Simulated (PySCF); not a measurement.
One entry of a table of gas-phase calculations, keyed by method. Lists by class give the value and the number of equivalent atoms.

```json
{
 "formula": "C4H4FO",
 "smiles": "C=CO/C=[C]\\F",
 "charge": 0,
 "multiplicity": 2,
 "geometry_level": "GFN2-xTB",
 "electronic_structure_code": "PySCF",
 "results": {
  "GFN2-xTB geometry": {
   "rotational_constants_GHz": [7.976, 2.287, 1.779]
  },
  "UKS B3LYP, pcH-1 on C F H O, non-relativistic, mean-field spin-orbit, GIAO": {
   "g_iso": 2.00319,
   "g_tensor": [2.00163, 2.00365, 2.0043],
   "s2": 0.76,
   "a_iso_by_class_MHz": [
    ["13C", 577.5, 1],
    ["19F", 331.1, 1],
    ["13C", 128.5, 1],
    ["1H", 29.1, 1],
    ["17O", -11.7, 1]
   ]
  }
 }
}
```

⟨S²⟩ is 0.010 above the pure-spin value S(S + 1) = 0.75. At 9.50 GHz, hν = g·μB·B₀ (B₀ the magnetic field) puts the centre of the isotropic spectrum, to first order, at 338.8 mT. With B = h/(8π²I), that is 505.379 GHz u Å² over I, the principal moments of inertia are 63.4, 221.0 and 284.0 u Å² (most abundant isotopes). g_iso is shifted by about +870 ppm from the free-electron value 2.002319; the principal values span 0.0027.

 GFN2-xTB frequencies show an imaginary mode (44i cm⁻¹), so this geometry is no minimum at that level. Hyperfine couplings depend on the geometry, which wasn't re-optimised at a DFT level.

The values belong to the conformer `[CH2:1]=[CH:2][O:3]/[CH:4]=[C:5]\[F:6]`: C1–C2–O3–C4 -175°, C2–O3–C4–C5 6°.

The PySCF run behind this (10 atoms in its input) took 24 s (wall time) on one thread of Intel Xeon at 2.6 GHz, with a peak memory of 0.65 GiB. The host was shared with other jobs.
